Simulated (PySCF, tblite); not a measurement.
# C₃H₈N₂: protonation, NMR shifts, part 2 of 4

tblite 0.8.0 and PySCF 2.14.0. Atoms count from 0.

## (9) Relaxing the molecule at B3LYP/6-31G*

This step treats C3H9N2+, `C1CN[NH2+]C1`.

Job settings and geometry (Å):

```
{"job": {"xc": "B3LYP", "basis": "6-31G*", "grid": 1, "kind": "geom"}, "charge": 1, "multiplicity": 1}
C      0.479194     0.991864    -0.196457
C      1.271254    -0.301778     0.040682
N      0.228923    -1.274404     0.488324
N     -0.899803    -0.907492    -0.302804
C     -0.991267     0.539324    -0.184968
H      0.750046     1.432919    -1.151507
H      0.665289     1.730652     0.579423
H      1.698881    -0.670600    -0.891021
H      2.054778    -0.201434     0.789294
H      0.082688    -1.171046     1.512159
H     -1.749837    -1.397225    -0.038823
H     -1.555700     0.920353    -1.033507
H     -1.490907     0.853287     0.739724
H      0.501853    -2.248036     0.297486
```

The log of the run:

```text
step   0  E = -228.94883899  max force = 0.015103
step   1  E = -228.95104288  max force = 0.003541
step   2  E = -228.95115838  max force = 0.000609
step   3  E = -228.95118388  max force = 0.000568
step   4  E = -228.95118334  max force = 0.001502
step   5  E = -228.95119938  max force = 0.001124
step   6  E = -228.95119251  max force = 0.000329
step   7  E = -228.95118917  max force = 0.000101
step   8  E = -228.95118906  max force = 0.000090
step   9  E = -228.95118999  max force = 0.000085
step  10  E = -228.95119350  max force = 0.000162
step  11  E = -228.95120236  max force = 0.000434
optimisation converged
```

It took 30 s on 1 thread of Intel Xeon 6975P-C, shared host; peak memory 0.43 GiB.

Step by step:

```
step  energy from step 0 (eV)  largest force component (eV/Å)
   0                   0.0000                          0.7766
   1                  -0.0600                          0.1821
   2                  -0.0631                          0.0313
   3                  -0.0638                          0.0292
   4                  -0.0638                          0.0772
   5                  -0.0642                          0.0578
   6                  -0.0640                          0.0169
   7                  -0.0640                          0.0052
   8                  -0.0639                          0.0046
   9                  -0.0640                          0.0044
  10                  -0.0641                          0.0083
  11                  -0.0643                          0.0223
```

Distances of close pairs at the start and the end, largest changes first:

```
  bond  before (Å)  after (Å)  change (Å)
 C1–N2       1.494      1.537      +0.043
 N2–N3       1.426      1.457      +0.031
 N3–C4       1.454      1.476      +0.022
 C0–C1       1.535      1.545      +0.009
 N2–H9       1.039      1.032      -0.007
N3–H10       1.016      1.021      +0.005
 C0–H5       1.086      1.091      +0.005
 C0–H6       1.087      1.091      +0.004
```

The end geometry stands in the next job.

```
                         at the end point                value
  point group (found at 0.08 Å tolerance)                   C1
rotational constants (GHz, main isotopes)  6.820, 6.672, 3.827
```

## (10) Harmonic vibrations (C₃H₉N₂+): B3LYP/6-31G*

Job settings and geometry (Å):

```
{"job": {"xc": "B3LYP", "basis": "6-31G*", "grid": 2, "kind": "hessian"}, "charge": 1, "multiplicity": 1}
C      0.379394     0.999227    -0.373256
C      1.297136    -0.166651     0.055935
N      0.321406    -1.296458     0.421966
N     -0.926384    -0.947799    -0.245579
C     -1.041425     0.510896    -0.048193
H      0.487356     1.181202    -1.443989
H      0.625380     1.918416     0.161470
H      1.930207    -0.536495    -0.749871
H      1.904779     0.033618     0.939034
H      0.236400    -1.366299     1.448502
H     -1.680255    -1.483510     0.187647
H     -1.793073     0.887918    -0.744171
H     -1.339784     0.777823     0.976553
H      0.638189    -2.206706     0.069189
```

The log of the run:

```text
coarse grid: 10968 points
cycle   1  E = -228.9465919787  dE =  7.535e-01  |g| = 4.188e-01  |ddm| = 3.193e+00
cycle   2  E = -228.9234166387  dE =  2.318e-02  |g| = 5.557e-01  |ddm| = 9.754e-01
cycle   3  E = -228.9917140112  dE = -6.830e-02  |g| = 6.687e-02  |ddm| = 4.801e-01
cycle   4  E = -228.9925191651  dE = -8.052e-04  |g| = 2.435e-02  |ddm| = 7.021e-02
cycle   5  E = -228.9926439973  dE = -1.248e-04  |g| = 7.220e-03  |ddm| = 2.402e-02
cycle   6  E = -228.9926556469  dE = -1.165e-05  |g| = 1.225e-03  |ddm| = 6.676e-03
cycle   7  E = -228.9926559524  dE = -3.055e-07  |g| = 4.967e-04  |ddm| = 1.632e-03
final grid: 103960 points
cycle   8  E = -228.9512015142  dE = -2.101e-05  |g| = 6.928e-03  |ddm| = 1.633e-02
cycle   9  E = -228.9511962200  dE =  5.294e-06  |g| = 8.488e-03  |ddm| = 1.397e-02
cycle  10  E = -228.9512137432  dE = -1.752e-05  |g| = 5.306e-04  |ddm| = 7.520e-03
cycle  11  E = -228.9512137950  dE = -5.174e-08  |g| = 2.199e-04  |ddm| = 5.616e-04
cycle  12  E = -228.9512138049  dE = -9.962e-09  |g| = 3.264e-05  |ddm| = 1.679e-04
cycle  13  E = -228.9512138051  dE = -1.891e-10  |g| = 1.521e-05  |ddm| = 3.356e-05
cycle  14  E = -228.9512138052  dE = -4.843e-11  |g| = 1.845e-06  |ddm| = 1.250e-05
converged SCF energy = -228.9512138052

mode    cm-1
  1      18.8
  2     279.4
  3     603.5
  4     648.0
  5     789.5
  6     836.7
  7     863.2
  8     893.7
  9     926.8
 10     953.1
 11    1016.0
 12    1062.1
 13    1087.1
 14    1141.2
 15    1237.0
 16    1267.5
 17    1274.3
 18    1317.3
 19    1351.0
 20    1364.8
 21    1384.5
 22    1427.8
 23    1493.1
 24    1519.8
 25    1533.6
 26    1546.3
 27    1693.9
 28    3033.8
 29    3121.7
 30    3137.7
 31    3159.7
 32    3171.9
 33    3202.7
 34    3332.2
 35    3460.4
 36    3499.0
ZPE 350.799  H(298)-E 366.532  G(298)-E 276.490 kJ/mol  S 302.00 J/(mol K)
```

Wall time 2.5 min (1 thread of Intel Xeon 6975P-C, shared host); peak memory 1.3 GiB.

Zero-point energy 350.80 kJ/mol (xTB gave 334.14).

## (11) Single point (C3H9N2+): B3LYP-D3(BJ)/def2-TZVP

Geometry: B3LYP/6-31G*.

Settings changed since step 10:

```diff
@@ -1,2 +1,2 @@
-{"job": {"xc": "B3LYP", "basis": "6-31G*", "grid": 2, "kind": "hessian"}, "charge": 1, "multiplicity": 1}
+{"job": {"kind": "sp", "xc": "B3LYP", "basis": "def2-TZVP", "d3": "d3bj", "grid": 2}, "charge": 1, "multiplicity": 1}
 C      0.379394     0.999227    -0.373256
```

The log of the run:

```text
coarse grid: 10968 points
cycle   1  E = -229.0255188328  dE =  7.365e-01  |g| = 4.333e-01  |ddm| = 2.518e+00
cycle   2  E = -228.9976286707  dE =  2.789e-02  |g| = 5.899e-01  |ddm| = 9.202e-01
cycle   3  E = -229.0715699702  dE = -7.394e-02  |g| = 7.411e-02  |ddm| = 3.987e-01
cycle   4  E = -229.0724182078  dE = -8.482e-04  |g| = 2.835e-02  |ddm| = 6.908e-02
cycle   5  E = -229.0725717460  dE = -1.535e-04  |g| = 1.004e-02  |ddm| = 2.231e-02
cycle   6  E = -229.0725926239  dE = -2.088e-05  |g| = 1.567e-03  |ddm| = 7.397e-03
cycle   7  E = -229.0725930891  dE = -4.653e-07  |g| = 6.637e-04  |ddm| = 1.693e-03
final grid: 103960 points
cycle   8  E = -229.0627985142  dE = -5.859e-05  |g| = 7.238e-03  |ddm| = 4.878e-02
cycle   9  E = -229.0627915148  dE =  6.999e-06  |g| = 9.068e-03  |ddm| = 1.115e-02
cycle  10  E = -229.0628105116  dE = -1.900e-05  |g| = 7.070e-04  |ddm| = 6.295e-03
cycle  11  E = -229.0628106007  dE = -8.913e-08  |g| = 2.595e-04  |ddm| = 5.953e-04
cycle  12  E = -229.0628106135  dE = -1.274e-08  |g| = 8.580e-05  |ddm| = 1.804e-04
cycle  13  E = -229.0628106149  dE = -1.469e-09  |g| = 1.343e-05  |ddm| = 5.144e-05
converged SCF energy = -229.0628106149
```

Run time: 12 s. Hardware: 1 thread of Intel Xeon 6975P-C, shared host; peak memory 0.65 GiB.

## (12) Single point (C₃H₈N₂): B3LYP-D3(BJ)/def2-TZVP in chloroform

Geometry: B3LYP/6-31G*.

Job settings and geometry (Å):

```
{"job": {"kind": "sp", "xc": "B3LYP", "basis": "def2-TZVP", "d3": "d3bj", "grid": 2, "solvent": "chloroform"}, "charge": 0, "multiplicity": 1}
C      0.485066     0.948379    -0.197857
C      1.192361    -0.430023    -0.002924
N      0.134396    -1.384597     0.370651
N     -0.965963    -0.883103    -0.421280
C     -1.015024     0.566855    -0.165292
H      0.764857     1.405159    -1.151805
H      0.731351     1.658786     0.597427
H      1.639630    -0.767556    -0.942191
H      1.967554    -0.420061     0.768684
H     -0.072811    -1.202464     1.365463
H     -1.813175    -1.373406    -0.143617
H     -1.608782     1.070951    -0.934644
H     -1.449645     0.813504     0.821570
```

The log of the run:

```text
final grid: 98584 points
cycle   1  E = -228.7009781713  dE = -6.122e-04  |g| = 2.726e-02  |ddm| = 2.613e-01
cycle   2  E = -228.7008627925  dE =  1.154e-04  |g| = 3.713e-02  |ddm| = 8.281e-02
cycle   3  E = -228.7011579208  dE = -2.951e-04  |g| = 4.133e-03  |ddm| = 4.167e-02
cycle   4  E = -228.7011615502  dE = -3.629e-06  |g| = 5.376e-04  |ddm| = 4.295e-03
cycle   5  E = -228.7011615952  dE = -4.506e-08  |g| = 3.521e-04  |ddm| = 1.043e-03
cycle   6  E = -228.7011616226  dE = -2.731e-08  |g| = 6.493e-05  |ddm| = 3.146e-04
cycle   7  E = -228.7011616234  dE = -8.066e-10  |g| = 2.709e-05  |ddm| = 1.095e-04
converged SCF energy = -228.7011616234
```

It took 10 s on 1 thread of Intel Xeon 6975P-C, shared host; peak memory 0.71 GiB.

## (13) Single point (C₃H₉N₂+): B3LYP-D3(BJ)/def2-TZVP in chloroform

Geometry: B3LYP/6-31G*.

Job settings and geometry (Å):

```
{"job": {"kind": "sp", "xc": "B3LYP", "basis": "def2-TZVP", "d3": "d3bj", "grid": 2, "solvent": "chloroform"}, "charge": 1, "multiplicity": 1}
C      0.379394     0.999227    -0.373256
C      1.297136    -0.166651     0.055935
N      0.321406    -1.296458     0.421966
N     -0.926384    -0.947799    -0.245579
C     -1.041425     0.510896    -0.048193
H      0.487356     1.181202    -1.443989
H      0.625380     1.918416     0.161470
H      1.930207    -0.536495    -0.749871
H      1.904779     0.033618     0.939034
H      0.236400    -1.366299     1.448502
H     -1.680255    -1.483510     0.187647
H     -1.793073     0.887918    -0.744171
H     -1.339784     0.777823     0.976553
H      0.638189    -2.206706     0.069189
```

The log of the run:

```text
final grid: 103960 points
cycle   1  E = -229.1453308950  dE = -1.169e-03  |g| = 2.722e-02  |ddm| = 2.957e-01
cycle   2  E = -229.1452374322  dE =  9.346e-05  |g| = 3.748e-02  |ddm| = 4.097e-02
cycle   3  E = -229.1455188916  dE = -2.815e-04  |g| = 4.743e-03  |ddm| = 1.929e-02
cycle   4  E = -229.1455231127  dE = -4.221e-06  |g| = 1.013e-03  |ddm| = 3.817e-03
cycle   5  E = -229.1455232916  dE = -1.789e-07  |g| = 4.206e-04  |ddm| = 8.250e-04
cycle   6  E = -229.1455233284  dE = -3.684e-08  |g| = 8.295e-05  |ddm| = 3.820e-04
cycle   7  E = -229.1455233298  dE = -1.425e-09  |g| = 2.890e-05  |ddm| = 7.052e-05
converged SCF energy = -229.1455233298
```

Wall time 11 s (1 thread of Intel Xeon 6975P-C, shared host); peak memory 0.73 GiB.

## (14) Protonation: B3LYP-D3(BJ)/def2-TZVP

This step combines the energies above: geometries from B3LYP/6-31G*, zero-point and thermal terms from B3LYP/6-31G*.

Job settings and geometry (Å):

```
{"job": {"kind": "pa", "geom": {"xc": "B3LYP", "basis": "6-31G*", "grid": 1}, "hess": 1, "level": {"xc": "B3LYP", "basis": "def2-TZVP", "d3": "d3bj", "solvents": ["chloroform"]}}, "charge": 0, "multiplicity": 1}
C      0.485066     0.948379    -0.197857
C      1.192361    -0.430023    -0.002924
N      0.134396    -1.384597     0.370651
N     -0.965963    -0.883103    -0.421280
C     -1.015024     0.566855    -0.165292
H      0.764857     1.405159    -1.151805
H      0.731351     1.658786     0.597427
H      1.639630    -0.767556    -0.942191
H      1.967554    -0.420061     0.768684
H     -0.072811    -1.202464     1.365463
H     -1.813175    -1.373406    -0.143617
H     -1.608782     1.070951    -0.934644
H     -1.449645     0.813504     0.821570
```

Output (the driver's rows laid out field by field):

```text
protonation site by site, B3LYP-D3(BJ)/def2-TZVP // B3LYP/6-31G*

row 1
  formula                 C3H9N2
  charge                  1
  multiplicity            1
  smiles                  C1CN[NH2+]C1
  kept                    yes
  pieces                  1
  point_group             C1
  atom                    2
  element                 N
  electronic              967.82
  enthalpy                934.22
  free_energy             904.97
  solution                chloroform 1103.82
  share_gas               1.0
  share_solution          chloroform 1.0
```

Wall time 5.7 min (1 thread of Intel Xeon 6975P-C, shared host); peak memory 0.73 GiB.

Energy given off on adding a proton (kJ/mol, gas phase, 298 K for the thermal columns):

```
site       product  electronic  enthalpy  free energy
  N2  C1CN[NH2+]C1       967.8     934.2        905.0
```

Free energies in a continuum (kJ/mol, same sign; the bare proton is left unsolvated, so these are no solution acidities or basicities): chloroform: N2 1103.8.

## (15) NMR shifts: GIAO PBE0/pcSseg-1

Settings changed since step 14:

```diff
@@ -1,2 +1,2 @@
-{"job": {"kind": "pa", "geom": {"xc": "B3LYP", "basis": "6-31G*", "grid": 1}, "hess": 1, "level": {"xc": "B3LYP", "basis": "def2-TZVP", "d3": "d3bj", "solvents": ["chloroform"]}}, "charge": 0, "multiplicity": 1}
+{"job": {"kind": "nmr", "xc": "PBE0", "basis": "pcSseg-1", "pop": false}, "charge": 0, "multiplicity": 1}
 C      0.485066     0.948379    -0.197857
```

Level: GIAO PBE0/pcSseg-1 NMR shielding, non-relativistic, gas phase.

The log of the run:

```text
coarse grid: 10344 points
cycle   1  E = -228.2360317200  dE =  4.860e-01  |g| = 3.247e-01  |ddm| = 3.079e+00
cycle   2  E = -228.2408341573  dE = -4.802e-03  |g| = 3.015e-01  |ddm| = 6.761e-01
cycle   3  E = -228.2622073905  dE = -2.137e-02  |g| = 6.375e-02  |ddm| = 3.382e-01
cycle   4  E = -228.2630070138  dE = -7.996e-04  |g| = 1.211e-02  |ddm| = 5.347e-02
cycle   5  E = -228.2630291138  dE = -2.210e-05  |g| = 6.648e-03  |ddm| = 1.496e-02
cycle   6  E = -228.2630381442  dE = -9.030e-06  |g| = 9.188e-04  |ddm| = 5.083e-03
final grid: 98584 points
cycle   7  E = -228.2904472097  dE = -2.899e-05  |g| = 8.344e-03  |ddm| = 2.410e-02
cycle   8  E = -228.2904395719  dE =  7.638e-06  |g| = 1.021e-02  |ddm| = 1.599e-02
cycle   9  E = -228.2904646026  dE = -2.503e-05  |g| = 4.852e-04  |ddm| = 8.783e-03
cycle  10  E = -228.2904646434  dE = -4.086e-08  |g| = 1.811e-04  |ddm| = 4.965e-04
cycle  11  E = -228.2904646500  dE = -6.527e-09  |g| = 5.414e-05  |ddm| = 1.860e-04
cycle  12  E = -228.2904646506  dE = -6.310e-10  |g| = 4.932e-06  |ddm| = 5.065e-05
converged SCF energy = -228.2904646506

GIAO shielding tensors (ppm)
atom      isotropic    diamagn.    paramagn.     s11        s22        s33       span
  0 C      155.801     248.545     -92.744    124.335    170.401    172.669     48.334
  1 C      135.124     243.462    -108.338    100.465    134.758    170.148     69.683
  2 N      144.734     317.922    -173.188    100.119    121.126    212.958    112.839
  3 N      149.637     315.884    -166.247     94.083    133.672    221.156    127.073
  4 C      133.930     244.990    -111.061    112.082    118.275    171.432     59.349
  5 H       29.645      29.742      -0.097     24.868     27.161     36.907     12.038
  6 H       29.996      30.186      -0.191     25.632     27.671     36.683     11.051
  7 H       28.722      28.525       0.197     23.014     27.123     36.030     13.015
  8 H       28.720      29.112      -0.392     24.430     26.958     34.772     10.342
  9 H       29.571      32.526      -2.955     21.803     29.342     37.568     15.765
 10 H       28.794      31.685      -2.890     20.733     27.801     37.850     17.117
 11 H       28.243      28.972      -0.729     24.382     25.664     34.682     10.300
 12 H       29.268      30.297      -1.030     23.578     27.911     36.314     12.736
```

Wall time 10 s (1 thread of Intel Xeon 6975P-C, shared host); peak memory 0.6 GiB.

No reference compound was run at this level, so shieldings alone are listed. Atoms listed in one row are averaged.

```
           atoms                                                  environment  σ (ppm)
          C1, C4                                          sp3 CH2 bonded to N    134.5
              C0                                            sp3 CH2 in a ring    155.8
H7, H8, H11, H12                           hydrogen on an sp3 CH2 bonded to N    28.74
         H9, H10  hydrogen on a nitrogen bonded to C, N, in a 5-membered ring    29.18
          H5, H6                             hydrogen on an sp3 CH2 in a ring    29.82
          N2, N3             nitrogen bonded to C, N, H, in a 5-membered ring    147.2
```

Ring of atoms C0, C1, N2, N3, C4: NICS(0) -9.0, NICS(1) -5.0, NICS(1)zz -8.3 ppm (means of both faces).

(Part 2 of 4 ends here.)
